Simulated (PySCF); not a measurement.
Isomers of C5H8O. Level of theory: TDDFT CAM-B3LYP/def2-SVPD, vertical, gas phase, core orbitals frozen in the response in PySCF. Geometries: PBE0-D3(BJ)/def2-SVP; one conformer of each isolated species. Triplets are in the Tamm–Dancoff approximation.

A. `C[C@@H]1CCC1=O`
B. `C=C(C=O)CC`
C. `O[C@@H]1C/C1=C\C`
D. `C=C/C=C\CO`

Lowest singlet levels (six at most, fewer where fewer were computed) with oscillator strengths:

1. 208 nm (f 0.028); 188 nm (f 0.053); 185 nm (f 0.010); 177 nm (f 0.280); 174 nm (f 0.177); 163 nm (f 0.036)
2. 320 nm (f 0.000); 205 nm (f 0.319); 176 nm (f 0.000); 171 nm (f 0.000); 165 nm (f 0.029); 163 nm (f 0.008); T1 3.34 eV
3. 218 nm (f 0.727); 192 nm (f 0.043); 187 nm (f 0.003); 181 nm (f 0.003); 176 nm (f 0.027); 169 nm (f 0.016); T1 3.12 eV
4. 287 nm (f 0.000); 177 nm (f 0.026); 163 nm (f 0.011); 159 nm (f 0.013); 159 nm (f 0.016); 157 nm (f 0.005); T1 3.79 eV

Question: Which spectrum belongs to which structure?

Answer: 1 = C, 2 = B, 3 = D, 4 = A.
- A: S1 at 4.32 eV, HOMO→LUMO (88%); Löwdin shares by element: HOMO oxygen 50%, carbon 41% or more; LUMO carbon 46% or more, oxygen 25% (atoms not listed hold the other 29%); HOMO -8.56 and LUMO 0.45 eV.
- B: S1 at 3.88 eV, HOMO→LUMO (92%); Löwdin shares by element: HOMO oxygen 58%, carbon 26% or more, hydrogen 9% or more; LUMO carbon 65% or more, oxygen 23%; HOMO -9.05 and LUMO -0.67 eV.
- C: S1 at 5.97 eV, HOMO→LUMO (51%), HOMO-1→LUMO (42%); Löwdin shares by element: HOMO carbon 57% or more, oxygen 18% (atoms not listed hold the other 25%); LUMO carbon 54% or more, oxygen 8% (atoms not listed hold the other 38%); HOMO -8.48 and LUMO 0.91 eV.
- D: S1 at 5.68 eV, HOMO→LUMO (96%); Löwdin shares by element: HOMO carbon 83% or more (atoms not listed hold the other 17%); LUMO carbon 77% or more (atoms not listed hold the other 23%); HOMO -8.07 and LUMO -0.02 eV.

Run times: 4 timed runs behind this (TDDFT CAM-B3LYP/def2-SVPD; inputs of 14 atoms) took 27 s to 2.2 min of wall time each, on one thread of Arm Neoverse V1 (where recorded). Some hosts were shared with other jobs.
